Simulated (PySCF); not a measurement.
The vertical singlet excitations below were computed for one of the candidates. Theory: TDDFT PBE0/def2-SVPD, vertical, gas phase, core orbitals frozen in the response in PySCF 2.14.0, density-fitted response routines. Geometries: PBE0-D3(BJ)/def2-SVP, one conformer each.

```json
{"state": "S1", "E (eV)": "6.70", "f": "0.034"}
{"state": "S2", "E (eV)": "7.11", "f": "0.019"}
{"state": "S3", "E (eV)": "7.18", "f": "0.0015"}
{"state": "S4", "E (eV)": "7.42", "f": "0.0003"}
{"state": "S5", "E (eV)": "7.55", "f": "0.034"}
{"state": "S6", "E (eV)": "7.77", "f": "0.054"}
```

Task: Which structure fits? All have the formula C5H8O.
A. `C=C=CCOC`
B. `C1[C@]2(OC)C[C@@H]21`
C. `O=CC1CCC1`

Result: B. Its S1, at 6.70 eV, is the highest among the candidates; the nearest of the others has S1 at 5.77 eV. S1 is HOMO→LUMO (94%). Löwdin shares by element: HOMO carbon 61% or more, oxygen 12% (atoms not listed hold the other 27%); LUMO carbon 45% or more, hydrogen 8% or more (atoms not listed hold the other 47%). At the same level the other candidates give, for their lowest levels:
- `C=C=CCOC`: 5.77 eV (f 0.001); 6.16 eV (f 0.000); 6.61 eV (f 0.046); 6.80 eV (f 0.008); 7.08 eV (f 0.002); T1 4.47 eV; HOMO -7.34, LUMO 0.17 eV
- `O=CC1CCC1`: 4.30 eV (f 0.000); 6.92 eV (f 0.001); 6.99 eV (f 0.014); 7.12 eV (f 0.045); 7.35 eV (f 0.019); T1 3.66 eV; HOMO -7.39, LUMO -0.77 eV

The values belong to the conformer `[CH3:1][O:2][C@:3]12[CH2:4][C@H:5]1[CH2:6]2`: C1–O2–C3–C4 -97°.
Triplets come from the Tamm–Dancoff approximation.

Timing: 3 timed runs behind this (TDDFT PBE0/def2-SVPD; inputs of 14 atoms) took 24 s to 1.9 min of wall time each, on one thread of Arm Neoverse V2 (where recorded). Some hosts were shared with other jobs.
